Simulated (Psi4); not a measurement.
# C3H7F (2-fluoropropane) at CCSD/cc-pVDZ

What is the vertical ionisation energy of C3H7F (2-fluoropropane) at CCSD/cc-pVDZ? 

Program for the calculation: Psi4 1.11.

3 further runs of the same task are left out: 3 set aside as unsound or not needed.

## 1. The structure to begin with

C3H7F: 11 atoms, total charge 0, spin state singlet. SMILES: `CC(C)F`. Geometry: relaxed at PBE0-D4/def2-TZVP.

Bond lengths: C1–C2 1.508 Å, C2–C3 1.508 Å, C2–F4 1.396 Å, C1–H5 1.091 Å, C1–H6 1.092 Å, C1–H7 1.092 Å, C2–H8 1.096 Å, C3–H9 1.092 Å, C3–H10 1.091 Å, C3–H11 1.092 Å. Some angles: C1–C2–C3 113.9°, C1–C2–F4 108.3°, C3–C2–F4 108.3°, C1–C2–H8 110.1°, C3–C2–H8 110.1°, F4–C2–H8 105.9°, C2–C1–H5 110.6°, C2–C1–H6 110.3°, C2–C1–H7 110.4°, C2–C3–H9 110.4°.

## 2. A single-point energy at CCSD/cc-pVDZ

Contents of input.inp:

```
memory 1.6 GB

molecule m {
  C
  C 1 R2
  C 2 R3 1 A3
  F 2 R4 3 A4 1 D4
  H 1 R5 2 A5 4 D5
  H 1 R6 5 A6 2 D6
  H 1 R7 5 A7 6 D7
  H 2 R8 4 A8 1 D8
  H 3 R9 2 A9 8 D9
  H 3 R10 9 A10 2 D10
  H 3 R11 10 A11 9 D11

  R2 = 1.507872
  R3 = 1.507821
  A3 = 113.85887
  R4 = 1.395975
  A4 = 108.25902
  D4 = 120.43626
  R5 = 1.091138
  A5 = 110.58045
  D5 = 56.8664
  R6 = 1.092402
  A6 = 108.41938
  D6 = -121.0406
  R7 = 1.092498
  A7 = 108.64619
  D7 = -117.70059
  R8 = 1.096392
  A8 = 105.93567
  D8 = 118.06034
  R9 = 1.092496
  A9 = 110.3566
  D9 = 178.72969
  R10 = 1.091133
  A10 = 108.63987
  D10 = 121.39149
  R11 = 1.092465
  A11 = 108.42862
  D11 = -117.69456
  units angstrom
  symmetry c1
  no_reorient
  no_com
}

set {
  basis           cc-pVDZ
  puream          true
  e_convergence   1e-09
  d_convergence   1e-08
  scf_type        pk
  num_frozen_docc 4
}

energy_value, wavefunction = energy("ccsd", return_wfn=True)
```

Run with:

```console
$ psi4 -i input.inp -o input.out -n 1
```

input.out:

```text
[...]
  Running in c1 symmetry.
[...]
  Nuclear repulsion =  133.058594560611880
[...]
  Multiplicity = 1
[...]
  Nalpha       = 17
  Nbeta        = 17
[...]
    Number of basis functions: 91
[...]
   @RHF iter   1:  -217.02675428680456   -5.69711e-01   4.55162e-03 ADIIS/DIIS
[...]
   @RHF iter  11:  -217.13389859483505   -2.92744e-12   4.32279e-09 DIIS
[...]
    Orbital Energies [Eh]
    ---------------------
    Doubly Occupied:
       1A    -26.261013     2A    -11.308598     3A    -11.228306
       4A    -11.228286     5A     -1.573454     6A     -1.066917
       7A     -0.951748     8A     -0.819063     9A     -0.698718
      10A     -0.661640    11A     -0.648674    12A     -0.584328
      13A     -0.552310    14A     -0.548810    15A     -0.535783
      16A     -0.484846    17A     -0.478866
[...]
  @RHF Final Energy:  -217.13389859483505
   => Energetics <=
    Nuclear Repulsion Energy =            133.0585945606118798
    One-Electron Energy =                -561.1222692969149648
    Two-Electron Energy =                 210.9297761414680394
    Total Energy =                       -217.1338985948350455
[...]
 Multipole Moments:
 ------------------------------------------------------------------------------------
     Multipole            Electronic (a.u.)      Nuclear  (a.u.)        Total (a.u.)
 ------------------------------------------------------------------------------------
 L = 1.  Multiply by 2.5417464519 to convert [e a0] to [Debye]
 Dipole X            :         -3.1247542            3.7708795            0.6461252
 Dipole Y            :          3.7664716           -4.1922722           -0.4258007
 Dipole Z            :          2.4525802           -2.7297766           -0.2771963
 Magnitude           :                                                    0.8219622
[...]
      * MP2 total energy                      = -217.752575636816005
[...]
      * CCSD total energy                     = -217.800177213325696
[...]
```

Wall time 39 s (1 thread of Intel Xeon Platinum 8259CL at 2.50GHz (Skylake/Cascade Lake), shared host); peak memory 0.65 GiB.

## 3. The doublet cation, same level

Contents of c3h7f.json:

```json
{
  "schema_name": "qcschema_input",
  "schema_version": 1,
  "molecule": {
    "schema_name": "qcschema_molecule",
    "schema_version": 2,
    "symbols": ["C", "C", "C", "F", "H", "H", "H", "H", "H", "H", "H"],
    "geometry": [-0.44314078, 1.97495277, -1.32847747, -0.90631265, -0.57939003, -0.15363473, 1.18372444, -1.44790816, 1.5773544, -1.16048081, -2.34779574, -2.09457244, -1.96890565, 2.46306903, -2.62671931, -0.34128454, 3.42815216, 0.13417055, 1.33735918, 1.9726851, -2.37349601, -2.71478055, -0.58052387, 0.85736874, 2.98293269, -1.49042699, 0.565784, 0.78858271, -3.33857914, 2.2990408, 1.36589404, -0.16176056, 3.18192085],
    "molecular_charge": 1,
    "molecular_multiplicity": 2,
    "fix_symmetry": "c1",
    "fix_com": true,
    "fix_orientation": true
  },
  "driver": "energy",
  "model": {
    "method": "ccsd",
    "basis": "cc-pVDZ"
  },
  "keywords": {
    "reference": "uhf",
    "puream": true,
    "e_convergence": 1e-09,
    "d_convergence": 1e-08,
    "scf_type": "pk",
    "num_frozen_docc": 4,
    "maxiter": 200
  }
}
```

Run with:

```console
$ psi4 --qcschema c3h7f.json -n 1 --memory 1600MB
```

stdout:

```text
[...]
  Running in c1 symmetry.
[...]
  Nuclear repulsion =  133.058599243021121
[...]
  Multiplicity = 2
[...]
  Nalpha       = 17
  Nbeta        = 16
[...]
    Number of basis functions: 91
[...]
   @UHF iter   1:  -216.58721420283425   -1.30170e-01   4.47859e-03 ADIIS/DIIS
[...]
   @UHF iter  27:  -216.69913728008885   -2.04636e-12   5.22148e-09 DIIS
[...]
   @S^2 Observed:                7.660297740E-01
[...]
    Orbital Energies [Eh]
    ---------------------
    Alpha Occupied:
       1A    -26.591718     2A    -11.632042     3A    -11.478810
       4A    -11.478626     5A     -1.891070     6A     -1.363081
       7A     -1.208007     8A     -1.123314     9A     -1.014702
      10A     -0.953036    11A     -0.944657    12A     -0.871659
      13A     -0.813842    14A     -0.796168    15A     -0.779703
      16A     -0.777691    17A     -0.747212
    Alpha Virtual:
      18A     -0.036106    19A      0.007108    20A      0.029910
      21A      0.039976    22A      0.060359    23A      0.072598
      24A      0.094555    25A      0.102158    26A      0.136534
[...]
  @UHF Final Energy:  -216.69913728008885
   => Energetics <=
    Nuclear Repulsion Energy =            133.0585992430211206
    One-Electron Energy =                -551.8762152805826418
    Two-Electron Energy =                 202.1184787574726442
    Total Energy =                       -216.6991372800888485
  UHF NO Occupations:
  HONO-2 :   15  A 1.9983676
  HONO-1 :   16  A 1.9961089
[...]
 Multipole Moments:
 ------------------------------------------------------------------------------------
     Multipole            Electronic (a.u.)      Nuclear  (a.u.)        Total (a.u.)
 ------------------------------------------------------------------------------------
 L = 1.  Multiply by 2.5417464519 to convert [e a0] to [Debye]
 Dipole X            :          9.6122801           -9.9889033           -0.3766232
 Dipole Y            :         19.3261130          -19.1516185            0.1744946
 Dipole Z            :         16.6811806          -16.2416291            0.4395514
 Magnitude           :                                                    0.6045650
[...]
      * MP2 total energy                      = -217.318567199236441
[...]
      * CCSD total energy                     = -217.361528668835945
[...]
```

The result, in JSON:

```text
{
 "driver": "energy",
 "model": {
  "method": "ccsd",
  "basis": "cc-pVDZ"
 },
 "success": true,
 "return_result": -217.36152866883594,
 "properties": {
  "calcinfo_nbasis": 91,
  "calcinfo_nmo": 91,
  "calcinfo_nalpha": 17,
  "calcinfo_nbeta": 16,
  "calcinfo_natom": 11,
  "nuclear_repulsion_energy": 133.05859924302112,
  "return_energy": -217.36152866883594,
  "scf_one_electron_energy": -551.8762152805826,
  "scf_two_electron_energy": 202.11847875747264,
  "scf_dipole_moment": [-0.3766232192796508, 0.1744945556741584, 0.4395514451841116],
  "scf_total_energy": -216.69913728008885,
  "scf_iterations": 27,
  "mp2_same_spin_correlation_energy": -0.15325874886212917,
  "mp2_opposite_spin_correlation_energy": -0.46617117028577737,
  "mp2_singles_energy": -4.735091741186925e-28,
  "mp2_doubles_energy": -0.6194299191479066,
  "mp2_correlation_energy": -0.6194299191479066,
  "mp2_total_energy": -217.31856719923644,
  "ccsd_same_spin_correlation_energy": -0.14131465490193243,
  "ccsd_opposite_spin_correlation_energy": -0.5210767338454854,
  "ccsd_singles_energy": 7.247118218489371e-17,
  "ccsd_doubles_energy": -0.6623913887474178,
  "ccsd_correlation_energy": -0.6623913887474178,
  "ccsd_total_energy": -217.36152866883594,
  "ccsd_iterations": 34
 }
}
```

Run time: 2.7 min. Hardware: 1 thread of Intel Xeon Platinum 8259CL at 2.50GHz (Skylake/Cascade Lake), shared host; peak memory 0.68 GiB.

## 4. Summary of results

At CCSD/cc-pVDZ, 4 core orbitals frozen:

| quantity | value |
| --- | --- |
| singlet C3H7F: total energy | -217.80018 Eh |
| singlet C3H7F: HOMO energy (Hartree–Fock orbitals) | -13.03 eV |
| singlet C3H7F: LUMO energy (Hartree–Fock orbitals) | 4.88 eV |
| singlet C3H7F: HOMO–LUMO gap (Hartree–Fock orbitals) | 17.91 eV |
| singlet C3H7F: correlation energy (4 core orbitals frozen) | -666.3 mEh |
| singlet C3H7F: T1 diagnostic | 0.009 |
| doublet cation: total energy | -217.36153 Eh |
| doublet cation: HOMO energy (Hartree–Fock orbitals) (highest over α and β) | -20.10 eV |
| doublet cation: LUMO energy (Hartree–Fock orbitals) (lowest over α and β) | -10.57 eV |
| doublet cation: correlation energy (4 core orbitals frozen) | -662.4 mEh |
| doublet cation: ⟨S²⟩ of the reference determinant | 0.766 |
| doublet cation: T1 diagnostic | 0.037 |
| vertical ionisation energy (to the doublet cation) | 11.936 eV |

**Reading.** Removing an electron at fixed nuclei costs 11.94 eV (1152 kJ/mol).
